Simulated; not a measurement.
Pulling on the C2–S3 bond in COS (SMILES O=C=S) (multiplicity 1 held, fragments rigid). Energies count from the point at 1.562 Å. The singlet curve leads to CO and an excited S(¹D) atom, above the ground-state fragments CO + S(³P).
Geometry at that point (charge 0, multiplicity 1):
```tsv
atom	x (Å)	y (Å)	z (Å)
O	0.0000	0.0000	-1.6805
C	0.0000	0.0000	-0.5250
S	0.0000	0.0000	1.0371
```

R- and RO- levels are restricted; in cc, def2 and unpolarised 6-31G sets they are followed outwards from rest. Active spaces are followed from a long bond inwards. Levels need not reach the same state.

Correlated levels freeze the cores.

The values were computed with Gaussian orbitals. Each number belongs to the level named beside it.

Task: Predict the energy at R = 4.999 Å from R-CCSD(T)/cc-pV(T+d)Z.

Result: 4.39 eV

On the last points of a bond-breaking curve restricted coupled cluster can end too high or turn over, a failure of the method, so this value is not to be read as the bond's true energy (the largest doubles amplitude is 0.24 here, against 0.07 at rest).

Task: Estimate the energy at R = 4.999 Å that R-wB97X-V/cc-pV(T+d)Z returns for this input.

Result: 4.97 eV

Task: Give the energy at R = 4.999 Å at the level FIC-MRCISD+Q on CASSCF(6,5)/cc-pV(T+d)Z.

Result: 4.48 eV

Doubts at one or more of the structures used: a restricted determinant that unrestricted orbitals would lower (R-wB97X-V/cc-pV(T+d)Z, R-CCSD(T)/cc-pV(T+d)Z).
